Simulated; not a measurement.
**C6H10 (SMILES CC1CC=CC1): the vertical energy of the triplet above the singlet from total energies**

C6H10: 16 atoms, total charge 0, spin state singlet. SMILES: `CC1CC=CC1`. The coordinates come from a PBE0-D4/def2-TZVP relaxation. This is one conformer, not always the lowest.

Both states at this one shape; open shells run unrestricted unless said. 1 Eh = 27.2114 eV.

```tsv
level	program	singlet C6H10 (Eh)	triplet C6H10 (Eh)
BHLYP/6-31G* (spherical functions)	unnamed code	-234.484271	-234.330227
PBE0/6-31G* (spherical functions)	unnamed code	-234.348902	-234.192505
CAM-B3LYP/6-31G* (spherical functions)	unnamed code	-234.488832	-234.329254
CCSD(T)/6-31G* (spherical functions), 6 core orbitals frozen	unnamed code	-233.869412	-233.701045
```

Task: Work out the vertical gap, second state less first, at each level.

Result: 
1. BHLYP/6-31G* (spherical functions): -234.330227 − (-234.484271) = 0.154044 Eh = 4.19 eV.
2. PBE0/6-31G* (spherical functions): -234.192505 − (-234.348902) = 0.156397 Eh = 4.26 eV.
3. CAM-B3LYP/6-31G* (spherical functions): -234.329254 − (-234.488832) = 0.159578 Eh = 4.34 eV.
4. CCSD(T)/6-31G* (spherical functions): -233.701045 − (-233.869412) = 0.168367 Eh = 4.58 eV.

No measured value is set beside it here; the levels span 4.19 to 4.58 eV.

Run times: 8 timed runs behind this (inputs of 16 atoms) took 13 s to 3.8 min of wall time each (median 21 s), on one thread of Arm Neoverse V2. Launch command of the longest: `dft run run.yaml --threads 1 --pin off --max-ram 3480MiB --events-out events.jsonl --progress --plain --runs-dir runs`. The hosts were shared, and the program was a development build.
